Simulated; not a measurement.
The multiplicity was assumed; other spin states weren't computed.

## H12NiO6 (charge +2) (charge 2, multiplicity 3)

The numbers are results of an electronic-structure code with PBE0-D3(BJ)/def2-TZVP // PBE-D3(BJ)/def2-SVP, not measurements.

```yaml
highest_occupied_spin_orbital: -17.46 eV
charge on the central atom (Mulliken): 0.83 e
total_energy: -1965.9428 Ha
cost: roughly 2.3 core-minutes
```

Bond lengths (Å): Ni1–O2 2.077, Ni1–O5 2.077, Ni1–O8 2.077, Ni1–O11 2.077, Ni1–O14 2.077, Ni1–O17 2.077, O2–H3 0.980, O2–H4 0.979, O5–H6 0.979, O5–H7 0.980, O8–H9 0.979, O8–H10 0.980, O11–H12 0.979, O11–H13 0.980, O14–H15 0.980, O14–H16 0.979, O17–H18 0.980, O17–H19 0.979. Bond angles (°): O2–Ni1–O5 84.6, O2–Ni1–O8 95.4, O2–Ni1–O11 180.0, O2–Ni1–O14 95.4, O2–Ni1–O17 84.6, O5–Ni1–O8 95.4, O5–Ni1–O11 95.4, O5–Ni1–O14 180.0, O5–Ni1–O17 84.6, O8–Ni1–O11 84.6, O8–Ni1–O14 84.6, O8–Ni1–O17 180.0, O11–Ni1–O14 84.6, O11–Ni1–O17 95.4, O14–Ni1–O17 95.4, Ni1–O2–H3 117.4, Ni1–O2–H4 127.9, H3–O2–H4 106.5, Ni1–O5–H6 127.8, Ni1–O5–H7 117.4, H6–O5–H7 106.5, Ni1–O8–H9 127.9, Ni1–O8–H10 117.4, H9–O8–H10 106.5, Ni1–O11–H12 127.9, Ni1–O11–H13 117.4, H12–O11–H13 106.5, Ni1–O14–H15 117.4, Ni1–O14–H16 127.9, H15–O14–H16 106.5, Ni1–O17–H18 117.4, Ni1–O17–H19 127.9, H18–O17–H19 106.5.
Charge +2, spin multiplicity 3.
